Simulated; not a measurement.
A run for the program: R-BHLYP/def2-TZVPPD on SO2 (SMILES O=S=O) with ghost functions. Files ending in .json are basis or fitting sets from the Basis Set Exchange.

Input:
```yaml
crystal:
  periodic: [false, false, false]
  atoms:
    - {symbol: O, position_ang: [1.09761530, 0.96675209, 0.72807596]}
    - {symbol: S, position_ang: [0.47023651, 0.35730536, -0.41449356]}
    - {symbol: O, position_ang: [-0.91787710, -0.00945617, -0.32984835]}
basis:
  gaussian:
    orbitals: def2-TZVPPD.json
    ghost_atoms:
      - {symbol: H, position_ang: [-0.47155420, -0.71689305, 3.41588380]}
      - {symbol: H, position_ang: [-0.27556438, -0.25743137, 2.86425653]}
hamiltonian:
  xc: {name: BHLYP}
scf: {lower_state_search: off}
```

The head of its log:

```
WARN dft: RAYON_NUM_THREADS=2 ignored (pool sized by the plan → 2); use --threads N
Functional definition: BHLYP
these checks for a lower state are left out or cut short: stability, starts, cluster_reference, orbital_swaps, neighbouring_geometries, increment
integrals: 0.07 GiB planned
888 factors; their error is unknown
mean field: 0.62 GiB planned
mean field evaluation 1: about -14922.7558 eV, gradient 6.0e1 eV
mean field evaluation 2: about -14914.9504 eV, gradient 9.1e1 eV
```

Q: What total energy does the run end on?

A: -548.6228 hartree.
